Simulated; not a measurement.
`C/C=C(/C)CC` + `CCF` → `CCC(C)F` + `C/C=C/C`  (formal exchange of groups at a C–C bond)

Calculated with an electronic-structure code (gas phase, PBE0-D4/def2-TZVP geometries, no zero-point term in ΔE). CCSD(T)/CBS is the MP2 limit (def2-TZVPP, def2-QZVPP) plus CCSD(T) − MP2 in def2-TZVPP, frozen cores. Double bonds are as drawn, so ΔE can hold a change between cis and trans. Functionals use def2-TZVPP. Each species was taken in one conformer, which may not be the lowest.

```
             level  ΔE (kJ/mol)
           ωB97X-V        -14.6
           r2SCAN0        -16.1
   CCSD/def2-TZVPP        -13.9
SCS-MP2/def2-QZVPP        -11.1
```

Question: What does CCSD(T)/CBS give? (Best estimate.)

Answer: Computed: -13.0 kJ/mol. The listed levels differ from it by -1.6, -3.1, -0.9, 1.9 kJ/mol.

Largest T1 diagnostic among the species: 0.010.

Leaving LDA and LC-ωPBE aside and taking each functional with its dispersion term where it has one, the values, not all of them listed here, spread over 7.3 kJ/mol, from r2SCAN-D4 to revPBE-D4. The D4 term adds +6.0 kJ/mol with B3LYP and +3.7 kJ/mol with PBE0; it sums over pairs of atoms, weighted by their polarisabilities, and B3LYP, whose exchange is more repulsive, gets the larger term.

B3LYP here is the variant with VWN-RPA as its local correlation; programs differ in this.

CCSD(T)/CBS has its own doubt, a few kJ/mol and more with outer-core shells, so smaller differences from it don't rank the levels.

Wall-clock times of runs on species here (8 to 18 atoms): revPBE-D4/def2-TZVPP single point (4 runs), 1.3 to 3.7 s each on 2 to 4 threads, plus one NVIDIA H100 GPU for one of the runs; PBE0-D4/def2-TZVP vibrational analysis (3 runs), 30 s to 3.2 min each on 2 to 4 threads. They ran on AMD EPYC 7R13 or Arm Neoverse V1 (where recorded). Some hosts and some GPUs were shared with other jobs. The program was a development build.
